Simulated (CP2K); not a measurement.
# AM1 run of PNH4 (SMILES N=[PH3])

Aim: the vertical singlet–triplet gap of PNH4 at AM1, from 2 runs. 

Program for the calculation: CP2K 2026.2.

3 further runs of the same task are left out: 1 that didn't finish, 2 set aside as unsound or not needed.

## 1. The structure to begin with

The species is PNH4 (6 atoms), meant as a singlet with charge 0. SMILES: `N=[PH3]`. The shape is that of a GFN2-xTB optimisation.

Bond lengths: N1–P2 1.541 Å, N1–H3 1.008 Å, P2–H4 1.400 Å, P2–H5 1.400 Å, P2–H6 1.376 Å. Angles: N1–P2–H4 122.7°, N1–P2–H5 122.7°, N1–P2–H6 107.3°, P2–N1–H3 115.5°, H4–P2–H5 97.9°, H4–P2–H6 101.3°, H5–P2–H6 101.2°.

## 2. A single-point energy at AM1

File gas.inp:

```
&GLOBAL
 PROJECT gas
 RUN_TYPE ENERGY
 PRINT_LEVEL MEDIUM
&END GLOBAL

&FORCE_EVAL
 METHOD QUICKSTEP
 &DFT
  CHARGE 0
  MULTIPLICITY 1
  &QS
   METHOD AM1
   EPS_DEFAULT 1.0E-10
   &SE
    &COULOMB
     CUTOFF [angstrom] 50
     RC_RANGE [angstrom] 0
    &END COULOMB
    &EXCHANGE
     CUTOFF [angstrom] 50
     RC_RANGE [angstrom] 0
    &END EXCHANGE
   &END SE
  &END QS
  &POISSON
   PERIODIC NONE
   POISSON_SOLVER ANALYTIC
  &END POISSON
  &SCF
   SCF_GUESS ATOMIC
   EPS_SCF 1.0E-06
   MAX_SCF 100
   ADDED_MOS 4
   &DIAGONALIZATION
    ALGORITHM STANDARD
   &END DIAGONALIZATION
   &MIXING
    METHOD DIRECT_P_MIXING
    ALPHA 0.4
   &END MIXING
  &END SCF
  &PRINT
   &MOMENTS
    PERIODIC F
    REFERENCE COM
    MAX_MOMENT 1
   &END MOMENTS
   &MO ON
    ENERGIES T
    OCCUPATION_NUMBERS T
    NDIGITS 6
    &EACH
     QS_SCF 0
    &END EACH
    ADD_LAST NUMERIC
   &END MO
   &HIRSHFELD OFF
   &END HIRSHFELD
  &END PRINT
 &END DFT
 &SUBSYS
  &CELL
   ABC [angstrom] 18.3 18.8 18
   PERIODIC NONE
  &END CELL
  &COORD
   N      9.896660     8.819240     9.993210
   P      9.125440     9.756900     9.043570
   H     10.317470     8.012580     9.558860
   H      7.982530     9.352280     8.343840
   H      9.747490    10.462680     8.006790
   H      8.623660    10.787420     9.804390
  &END COORD
 &END SUBSYS
&END FORCE_EVAL
```

Launch:

```bash
OMP_NUM_THREADS=1 cp2k.psmp gas.inp > gas.out
```

The program printed:

```text
CP2K| version string:                                       CP2K version 2026.2
 CP2K| Input file name                                                   gas.inp

 GLOBAL| Basis set file name                                           BASIS_SET
 GLOBAL| Potential file name                                           POTENTIAL
 GLOBAL| Coordinate file name                                      __STD_INPUT__
 GLOBAL| Method name                                                        CP2K
 GLOBAL| Project name                                                        gas
 GLOBAL| Run type                                                         ENERGY
 GLOBAL| FFT library                                                       FFTW3
 GLOBAL| Diagonalization library                                       ScaLAPACK
 GLOBAL| Global print level                                               MEDIUM
 GLOBAL| Total number of message passing processes                             1
 GLOBAL| Number of threads for this process                                    1
 GLOBAL| CPU model name                                                  UNKNOWN

 CELL| Volume [angstrom^3]:                                          6192.720000
 CELL| Vector a [angstrom]:      18.300     0.000     0.000   |a| =    18.300000
 CELL| Vector b [angstrom]:       0.000    18.800     0.000   |b| =    18.800000
 CELL| Vector c [angstrom]:       0.000     0.000    18.000   |c| =    18.000000
 CELL| Angle (b,c), alpha [degree]:                                    90.000000
 CELL| Angle (a,c), beta  [degree]:                                    90.000000
 CELL| Angle (a,b), gamma [degree]:                                    90.000000
 CELL| Numerically orthorhombic:                                             YES
 CELL| Periodicity                                                          NONE

 GENERATE|  Preliminary Number of Bonds generated:                             0
 GENERATE|  Achieved consistency in connectivity generation.

                                   2008 - 2015

 SEMIEMPIRICAL|                             Coulomb Integral cutoff/taper values
 SEMIEMPIRICAL| Cutoff [a.u.]                                             94.486
 SEMIEMPIRICAL| Taper  [a.u.]                                             94.486
 SEMIEMPIRICAL| Range  [a.u.]                                              0.000

 SEMIEMPIRICAL|                            Exchange Integral cutoff/taper values
 SEMIEMPIRICAL| Cutoff [a.u.]                                             94.486
 SEMIEMPIRICAL| Taper  [a.u.]                                             94.486
 SEMIEMPIRICAL| Range  [a.u.]                                              0.000

 ATOMIC KIND INFORMATION

  1. Atomic kind: N                                     Number of atoms:       1

     Orbital Basis Set                                           Nitrogen_STO-6G

       Number of orbital shell sets:                                           2
       Number of orbital shells:                                               2
       Number of primitive Cartesian functions:                               12
       Number of Cartesian basis functions:                                    4
       Number of spherical basis functions:                                    4
       Norm type:                                                              2

     AE Potential information for                                       Nitrogen
       Gaussian exponent of the core charge distribution:               3.555556
       Electronic configuration (s p d ...):                       2   3   0   0

  2. Atomic kind: P                                     Number of atoms:       1

     Orbital Basis Set                                         Phosphorus_STO-6G

       Number of orbital shell sets:                                           2
       Number of orbital shells:                                               2
       Number of primitive Cartesian functions:                               12
       Number of Cartesian basis functions:                                    4
       Number of spherical basis functions:                                    4
       Norm type:                                                              2

     AE Potential information for                                     Phosphorus
       Gaussian exponent of the core charge distribution:               1.779993
       Electronic configuration (s p d ...):                       2   3   0   0

  3. Atomic kind: H                                     Number of atoms:       4

     Orbital Basis Set                                           Hydrogen_STO-6G

       Number of orbital shell sets:                                           1
       Number of orbital shells:                                               1
       Number of primitive Cartesian functions:                                6
       Number of Cartesian basis functions:                                    1
       Number of spherical basis functions:                                    1
       Norm type:                                                              2

     AE Potential information for                                       Hydrogen
       Gaussian exponent of the core charge distribution:              12.500000
       Electronic configuration (s p d ...):                       1   0   0   0

 MOLECULE KIND INFORMATION

 All atoms are their own molecule, skipping detailed information

 TOTAL NUMBERS AND MAXIMUM NUMBERS

  Total number of            - Atomic kinds:                                   3
                             - Atoms:                                          6
                             - Shell sets:                                     8
                             - Shells:                                         8
                             - Primitive Cartesian functions:                 48
                             - Cartesian basis functions:                     12
                             - Spherical basis functions:                     12

  Maximum angular momentum of the orbital basis functions:                     1

 MODULE QUICKSTEP: ATOMIC COORDINATES IN ANGSTROM

   Atom Kind Element         X             Y             Z       Z(eff)     Mass
      1    1 N     7      9.896660      8.819240      9.993210   5.0000  14.0067
      2    2 P    15      9.125440      9.756900      9.043570   5.0000  30.9738
      3    3 H     1     10.317470      8.012580      9.558860   1.0000   1.0079
      4    3 H     1      7.982530      9.352280      8.343840   1.0000   1.0079
      5    3 H     1      9.747490     10.462680      8.006790   1.0000   1.0079
      6    3 H     1      8.623660     10.787420      9.804390   1.0000   1.0079

 SCF PARAMETERS         Density guess:                                    ATOMIC
                        --------------------------------------------------------
                        max_scf:                                             100
                        max_scf_history:                                       0
                        max_diis:                                              4
                        --------------------------------------------------------
                        eps_scf:                                        1.00E-06
                        eps_scf_history:                                0.00E+00
                        eps_diis:                                       1.00E-01
                        eps_eigval:                                     1.00E-05
                        --------------------------------------------------------
                        level_shift [a.u.]:                             0.000000
                        added MOs                                         4    0
                        --------------------------------------------------------
                        Mixing method:                           DIRECT_P_MIXING
                        --------------------------------------------------------
                        No outer SCF

 PW_GRID| Information for grid number                                          1
 PW_GRID| Cutoff [a.u.]                                                      1.0
 PW_GRID| spherical cutoff:                                                   NO
 PW_GRID|   Bounds   1             -7       7                Points:          15
 PW_GRID|   Bounds   2             -7       7                Points:          15
 PW_GRID|   Bounds   3             -7       7                Points:          15
 PW_GRID| Volume element (a.u.^3)   12.38         Volume (a.u.^3)     41790.5465
 PW_GRID| Grid span                                                    FULLSPACE

 POISSON| Solver                                                        ANALYTIC
 POISSON| Periodicity                                                       NONE

 Extrapolation method: initial_guess

 Number of electrons:                                                         14
 Number of occupied orbitals:                                                  7
 Number of molecular orbitals:                                                11

 Number of orbital functions:                                                 12
 Number of independent orbital functions:                                     12

 SCF WAVEFUNCTION OPTIMIZATION

  Step     Update method      Time    Convergence         Total energy    Change
  ------------------------------------------------------------------------------
     1 P_Mix/Diag. 0.40E+00    0.0     0.67880596       -11.1373481308 -1.11E+01
     2 P_Mix/Diag. 0.40E+00    0.0     0.41563597       -12.1399151994 -1.00E+00
     3 P_Mix/Diag. 0.40E+00    0.0     0.25300736       -12.8790354032 -7.39E-01
     4 P_Mix/Diag. 0.40E+00    0.0     0.15415239       -13.3786784821 -5.00E-01
     5 P_Mix/Diag. 0.40E+00    0.0     0.09482667       -13.7011946644 -3.23E-01
     6 DIIS/Diag.  0.13E-01    0.0     0.30891513       -13.9042954513 -2.03E-01
     7 P_Mix/Diag. 0.40E+00    0.0     0.02146631       -14.2454658476 -3.41E-01
     8 DIIS/Diag.  0.21E-02    0.0     0.03360279       -14.2457216450 -2.56E-04
     9 DIIS/Diag.  0.40E-02    0.0     0.01034720       -14.2468767770 -1.16E-03
    10 DIIS/Diag.  0.51E-02    0.0     0.03851711       -14.2466493895  2.27E-04
    11 DIIS/Diag.  0.11E-02    0.0     0.05893224       -14.2472029311 -5.54E-04
    12 DIIS/Diag.  0.44E-02    0.0     0.04840729       -14.2466306627  5.72E-04
    13 DIIS/Diag.  0.16E-03    0.0     0.00120542       -14.2472353738 -6.05E-04
    14 DIIS/Diag.  0.30E-04    0.0     0.00014217       -14.2472356874 -3.14E-07
    15 DIIS/Diag.  0.12E-04    0.0     0.00007872       -14.2472357138 -2.64E-08
    16 DIIS/Diag.  0.13E-05    0.0     0.00000844       -14.2472357175 -3.68E-09
    17 DIIS/Diag.  0.33E-06    0.0     0.00000114       -14.2472357175 -2.18E-11
    18 DIIS/Diag.  0.17E-06    0.0     0.00000031       -14.2472357175 -6.73E-13

  *** SCF run converged in    18 steps ***

  Core-core repulsion energy [eV]:                            512.50860852724998
  Core Hamiltonian energy [eV]:                              -582.29267004465737
  Two-electron integral energy [eV]:                         -635.80587697402518
  Electronic energy [eV]:                                    -900.19560853167002

  Total energy [eV]:                                         -387.68700000441999

  Atomic reference energy [eV]:                               389.64488050883705
  Heat of formation [kcal/mol]:                                45.14980059846206

 MO| EIGENVALUES AND OCCUPATION NUMBERS
 MO|
 MO|  Index      Eigenvalue [a.u.]        Eigenvalue [eV]             Occupation
 MO|      1              -1.129110             -30.724641               2.000000
 MO|      2              -0.728972             -19.836335               2.000000
 MO|      3              -0.580162             -15.787015               2.000000
 MO|      4              -0.515705             -14.033046               2.000000
 MO|      5              -0.497698             -13.543050               2.000000
 MO|      6              -0.377464             -10.271311               2.000000
 MO|      7              -0.343324              -9.342320               2.000000
 MO|      8               0.001113               0.030276               0.000000
 MO|      9               0.092754               2.523959               0.000000
 MO|     10               0.097933               2.664898               0.000000
 MO|     11               0.167248               4.551057               0.000000
 MO| Sum:                                                              14.000000
 MO| E(Fermi):           -0.343324 a.u.         -9.342320 eV
 MO| Band gap:            0.344437 a.u.          9.372595 eV

 POPULATION ANALYSIS

  # Atom   Element   Kind        Atomic population                    Net charge
       1      N         1                 6.058454                     -1.058454
       2      P         2                 2.824452                      2.175548
       3      H         3                 0.848985                      0.151015
       4      H         3                 1.447448                     -0.447448
       5      H         3                 1.447428                     -0.447428
       6      H         3                 1.373234                     -0.373234
 # Total charge                          14.000000                      0.000000

 SE_DIPOLE| Dipole type                                             non-periodic
 SE_DIPOLE| Moment [a.u.]           0.44323578      -0.34523628       1.16663082
 SE_DIPOLE| Moment [Debye]          1.12659287      -0.87750301       2.96527948
 SE_DIPOLE| Derivative [a.u.]       0.00000000       0.00000000       0.00000000

 ENERGY| Total FORCE_EVAL ( QS ) energy [hartree]            -14.247235717525292

 MEMORY| Estimated peak process memory [MiB]                                 138

 -------------------------------------------------------------------------------
 ----                             MULTIGRID INFO                            ----
 -------------------------------------------------------------------------------
 total grid count     :           930              cutoff [a.u.]            1.00

 -------------------------------------------------------------------------------
 -                                                                             -
 -                                T I M I N G                                  -
 -                                                                             -
 -------------------------------------------------------------------------------
 SUBROUTINE                       CALLS  ASD         SELF TIME        TOTAL TIME
                                MAXIMUM       AVERAGE  MAXIMUM  AVERAGE  MAXIMUM
 CP2K                                 1  1.0    0.003    0.003    0.038    0.038
 qs_energies                          1  2.0    0.000    0.000    0.029    0.029
 scf_env_do_scf                       1  3.0    0.000    0.000    0.028    0.028
 scf_env_do_scf_inner_loop           18  4.0    0.001    0.001    0.027    0.027
 qs_scf_new_mos                      18  5.0    0.000    0.000    0.019    0.019
 calculate_dm_sparse                 18  6.0    0.000    0.000    0.013    0.013
 cp_dbcsr_plus_fm_fm_t               18  7.0    0.000    0.000    0.013    0.013
 dbcsr_multiply_generic              18  8.0    0.001    0.001    0.010    0.010
 qs_ks_update_qs_env                 18  5.0    0.000    0.000    0.006    0.006
 rebuild_ks_matrix                   18  6.0    0.000    0.000    0.005    0.005
 build_se_fock_matrix                18  7.0    0.000    0.000    0.005    0.005
 make_m2s                            36  9.0    0.000    0.000    0.005    0.005
 qs_init_subsys                       1  2.0    0.001    0.001    0.004    0.004
 build_fock_matrix_coulomb           18  8.0    0.001    0.001    0.004    0.004
 dbcsr_finalize                     319 10.2    0.001    0.001    0.003    0.003
 -------------------------------------------------------------------------------

 -------------------------------------------------------------------------------
```

Wall time 0.4 s (1 thread of Arm Neoverse N1, shared host); peak memory 0.14 GiB.

(Part 1 of 2 ends here.)
